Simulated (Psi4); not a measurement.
Neutral H2O, singlet, at a fixed geometry that is not its own minimum: the O–H bonds are longer and the H–O–H angle is wider than in relaxed water.

Input for Psi4:
```
memory 2 GB

molecule mol {
0 1
  O     0.008380    0.001641    0.099256
  H    -0.053207    0.866383   -0.409792
  H    -0.013837   -0.879508   -0.384257
}

set basis pcseg-1
set reference rks

energy('pbe0')
print_variables()
```

Q: What does this run give for the nuclear repulsion energy, dipole moment, number of basis functions, total energy?

A: 
```json
{
  "nuclear_repulsion_energy": "8.7249 Eh",
  "dipole_moment": "1.82 D",
  "number_of_basis_functions": "24",
  "total_energy": "-76.313797 Ha"
}
```
